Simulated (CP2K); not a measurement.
# GFN2-xTB run of C4H5Cl (SMILES C=C1CC1Cl)

What is the energy difference between two shapes of C4H5Cl at GFN2-xTB? 

The results are computed with CP2K 2026.2.

1 further run of the same task is left out (set aside as unsound or not needed).

**1. The structure to begin with**

C4H5Cl has 10 atoms, charge 0, and is taken as a singlet. SMILES: `C=C1CC1Cl`. The shape is that of a GFN2-xTB optimisation.

Bond lengths: C1–C2 1.308 Å, C2–C3 1.467 Å, C2–C4 1.462 Å, C3–C4 1.514 Å, C4–Cl5 1.768 Å, C1–H6 1.078 Å, C1–H7 1.078 Å, C3–H8 1.082 Å, C3–H9 1.081 Å, C4–H10 1.081 Å. Some angles: C1–C2–C3 149.5°, C1–C2–C4 148.1°, C3–C2–C4 62.2°, C2–C3–C4 58.7°, C2–C4–C3 59.1°, C2–C4–Cl5 119.0°, C3–C4–Cl5 118.6°, C2–C1–H6 121.5°, C2–C1–H7 121.5°, C2–C3–H8 118.1°.

**2. Energy and forces at GFN2-xTB**

File molecule.xyz:

```xyz
10

C     -1.113210     0.438230     1.204180
C     -0.207870     0.080010     0.331430
C      0.617740    -0.969750    -0.276320
C      0.651810     0.453800    -0.789890
Cl    -0.086860     0.807260    -2.356660
H     -1.482180     1.449640     1.250350
H     -1.525210    -0.264930     1.909570
H      0.124810    -1.717410    -0.882770
H      1.487900    -1.338630     0.248740
H      1.533080     1.061790    -0.638630
```

File calc.inp:

```
&GLOBAL
  PROJECT_NAME calc
  RUN_TYPE ENERGY_FORCE
  PRINT_LEVEL MEDIUM
&END

&FORCE_EVAL
  METHOD QS
  &DFT
    CHARGE 0
    MULTIPLICITY 1
    ! Quickstep
    &QS
      METHOD XTB
      EPS_DEFAULT 1.0E-10
      &XTB
        GFN_TYPE TBLITE
        &TBLITE
          METHOD GFN2
        &END
        CHECK_ATOMIC_CHARGES F
      &END
    &END
    &POISSON
      PERIODIC NONE
      POISSON_SOLVER ANALYTIC
    &END
    ! SCF settings
    &SCF
      SCF_GUESS ATOMIC
      EPS_SCF 1.0E-07
      MAX_SCF 150
      ADDED_MOS 2
      &DIAGONALIZATION
        ALGORITHM STANDARD
      &END
      &MIXING
        METHOD DIRECT_P_MIXING
        ALPHA 0.4
      &END
      &SMEAR ON
        METHOD FERMI_DIRAC
        ELECTRONIC_TEMPERATURE [K] 300
      &END
    &END
    ! extra output
    &PRINT
      &MOMENTS
        PERIODIC F
        REFERENCE COM
        MAX_MOMENT 1
      &END
      &MO ON
        ENERGIES T
        OCCUPATION_NUMBERS T
        NDIGITS 6
        &EACH
          QS_SCF 0
        &END
        ADD_LAST NUMERIC
      &END
      &HIRSHFELD OFF
      &END
    &END
  &END
  ! atoms, cell and kinds
  &SUBSYS
    ! vacuum box
    &CELL
      ABC [angstrom] 13.1 13.2 14.3
      PERIODIC NONE
    &END
    &TOPOLOGY
      COORD_FILE_NAME molecule.xyz
      COORD_FILE_FORMAT XYZ
      &CENTER_COORDINATES
      &END
    &END
  &END
  ! extra output
  &PRINT
    &FORCES ON
    &END
  &END
&END
```

Launch:

```
$ OMP_NUM_THREADS=1 cp2k.psmp -i calc.inp -o calc.out
```

What it wrote:

```text
CP2K| version string:                                       CP2K version 2026.2
[...]
 GLOBAL| Method name                                                        CP2K
[...]
 GLOBAL| Run type                                                   ENERGY_FORCE
[...]
                             - Atoms:                                         10
[...]
                             - Spherical basis functions:                     30
[...]
 Number of electrons:                                                         28
[...]
  *** SCF run converged in    16 steps ***
[...]
  Fermi energy:                                                -0.25961653237315
[...]
 TB_DIPOLE| Moment [Debye]          0.56137932      -0.77169142       2.16555116
 TB_DIPOLE| Derivative [a.u.]       0.00000000       0.00000000       0.00000000
[...]
 ENERGY| Total FORCE_EVAL ( QS ) energy [hartree]            -15.592622076133864
 FORCES| Atomic forces [hartree/bohr]
 FORCES|   Atom     x               y               z               |f|
 FORCES|      1 -2.21750355E-04 -2.99238427E-05  3.76697868E-05   2.26908945E-04
 FORCES|      2  4.49469047E-04 -1.47127522E-04 -1.68557833E-04   5.02076364E-04
 FORCES|      3 -3.13218599E-04 -2.90117771E-04 -1.60316424E-04   4.56043383E-04
 FORCES|      4 -2.97522245E-04  7.28690111E-05 -1.95417789E-04   3.63342113E-04
 FORCES|      5  1.21100393E-04 -1.45532310E-05  9.20187309E-05   1.52789229E-04
 FORCES|      6 -1.50406914E-05  2.30920481E-05  3.30367457E-05   4.30219903E-05
 FORCES|      7  3.69679709E-05  2.42140433E-05  3.48667980E-05   5.62907129E-05
 FORCES|      8  1.93729043E-04  3.18597945E-04  2.96439209E-04   4.76352598E-04
 FORCES|      9 -3.32512199E-05 -4.45964774E-05  2.83312121E-06   5.57002334E-05
 FORCES|     10  7.95166565E-05  8.75457971E-05  2.74276536E-05   1.21406101E-04
 FORCES| Sum     4.86264674E-17 -1.09761917E-16 -4.15859296E-17
 FORCES| Total atomic force                                       1.27049602E-16
[...]
```

It took 1.1 s on 1 thread of AMD EPYC 7R43 (Zen 3), shared host; peak memory 0.18 GiB.

**3. The distorted shape**

File molecule.xyz:

```xyz
10

C     -1.117635     0.436758     1.192340
C     -0.227708     0.096635     0.342790
C      0.623893    -0.986547    -0.264127
C      0.631821     0.460859    -0.771268
Cl    -0.078887     0.783246    -2.335537
H     -1.467886     1.460225     1.256315
H     -1.515274    -0.297177     1.920406
H      0.099795    -1.699725    -0.916222
H      1.464100    -1.328670     0.251557
H      1.510980     1.074390    -0.665394
```

File run.inp:

```
&GLOBAL
 PROJECT_NAME run
 RUN_TYPE ENERGY_FORCE
 PRINT_LEVEL MEDIUM
&END GLOBAL
&FORCE_EVAL
 METHOD QUICKSTEP
 &DFT
  CHARGE 0
  MULTIPLICITY 1
  # Quickstep
  &QS
   METHOD XTB
   EPS_DEFAULT 1.0E-10
   &XTB
    GFN_TYPE TBLITE
    &TBLITE
     METHOD GFN2
    &END TBLITE
    CHECK_ATOMIC_CHARGES F
   &END XTB
  &END QS
  &POISSON
   PERIODIC NONE
   POISSON_SOLVER ANALYTIC
  &END POISSON
  &SCF
   SCF_GUESS ATOMIC
   EPS_SCF 1.0E-07
   MAX_SCF 150
   ADDED_MOS 2
   &DIAGONALIZATION
    ALGORITHM STANDARD
   &END DIAGONALIZATION
   &MIXING
    METHOD DIRECT_P_MIXING
    ALPHA 0.4
   &END MIXING
   &SMEAR ON
    METHOD FERMI_DIRAC
    ELECTRONIC_TEMPERATURE [K] 300
   &END SMEAR
  &END SCF
  &PRINT
   &MOMENTS
    PERIODIC F
    REFERENCE COM
    MAX_MOMENT 1
   &END MOMENTS
   &MO ON
    ENERGIES T
    OCCUPATION_NUMBERS T
    NDIGITS 6
    &EACH
     QS_SCF 0
    &END EACH
    ADD_LAST NUMERIC
   &END MO
   &HIRSHFELD OFF
   &END HIRSHFELD
  &END PRINT
 &END DFT
 &SUBSYS
  # vacuum box
  &CELL
   ABC [angstrom] 13 13.2 14.3
   PERIODIC NONE
  &END CELL
  &TOPOLOGY
   COORD_FILE_NAME molecule.xyz
   COORD_FILE_FORMAT XYZ
   &CENTER_COORDINATES
   &END CENTER_COORDINATES
  &END TOPOLOGY
 &END SUBSYS
 # extra output
 &PRINT
  &FORCES ON
  &END FORCES
 &END PRINT
&END FORCE_EVAL
```

Launch:

```
$ OMP_NUM_THREADS=1 cp2k.psmp -i run.inp -o run.out
```

What it wrote:

```text
CP2K| version string:                                       CP2K version 2026.2
[...]
 GLOBAL| Method name                                                        CP2K
[...]
 GLOBAL| Run type                                                   ENERGY_FORCE
[...]
                             - Atoms:                                         10
[...]
                             - Spherical basis functions:                     30
[...]
 Number of electrons:                                                         28
[...]
  *** SCF run converged in    16 steps ***
[...]
  Fermi energy:                                                -0.25251518570422
[...]
 TB_DIPOLE| Moment [Debye]          0.51321744      -0.66262688       2.16680379
 TB_DIPOLE| Derivative [a.u.]       0.00000000       0.00000000       0.00000000
[...]
 ENERGY| Total FORCE_EVAL ( QS ) energy [hartree]            -15.588138849923507
 FORCES| Atomic forces [hartree/bohr]
 FORCES|   Atom     x               y               z               |f|
 FORCES|      1 -3.15275815E-02  2.95568161E-03  3.84522877E-02   4.98126779E-02
 FORCES|      2  3.80616144E-02 -2.63206791E-02 -3.15246456E-02   5.59934632E-02
 FORCES|      3 -3.75266747E-02  2.58565735E-02 -1.56598228E-02   4.81875892E-02
 FORCES|      4  5.66234626E-03 -8.35471293E-03  9.25504015E-06   1.00927439E-02
 FORCES|      5 -5.13630726E-03  1.24328633E-03 -7.50391269E-03   9.17802369E-03
 FORCES|      6 -1.84076219E-03 -4.17131695E-03  1.21693956E-03   4.71902876E-03
 FORCES|      7  3.60358383E-03  1.28701073E-02 -1.03165913E-02   1.68836469E-02
 FORCES|      8  7.36170638E-03  4.75633075E-03  9.19600259E-03   1.27036950E-02
 FORCES|      9  1.85259604E-02 -9.90836358E-03  1.11288819E-02   2.37747532E-02
 FORCES|     10  2.81611445E-03  1.07309307E-03  5.00160539E-03   5.83935663E-03
 FORCES| Sum     1.04083409E-16 -3.03793449E-16  1.56992475E-16
 FORCES| Total atomic force                                       3.57449930E-16
[...]
```

Run time: 1.1 s. Hardware: 1 thread of AMD EPYC 7R43 (Zen 3), shared host; peak memory 0.18 GiB.

**4. What came out**

Level: GFN2-xTB.

| quantity | value |
| --- | --- |
| first shape: total energy | -15.59262 Eh |
| first shape: dipole moment (from atomic charges alone) | 2.37 D |
| first shape: HOMO energy | -10.90 eV |
| first shape: LUMO energy | -6.17 eV |
| first shape: HOMO–LUMO gap | 4.73 eV |
| first shape: largest force on an atom | 0.026 eV/Å |
| distorted shape: total energy | -15.58814 Eh |
| distorted shape: dipole moment (from atomic charges alone) | 2.32 D |
| distorted shape: HOMO energy | -10.92 eV |
| distorted shape: LUMO energy | -5.98 eV |
| distorted shape: HOMO–LUMO gap | 4.94 eV |
| distorted shape: largest force on an atom | 2.879 eV/Å |
| energy change with the atoms displaced | 0.122 eV |

With the atoms displaced the energy rises by 0.12 eV (11.8 kJ/mol). The dipole (first shape) comes from point charges on the atoms alone, without atomic dipoles, so it is partial. The dipole (distorted shape) comes from point charges on the atoms alone, without atomic dipoles, so it is partial.
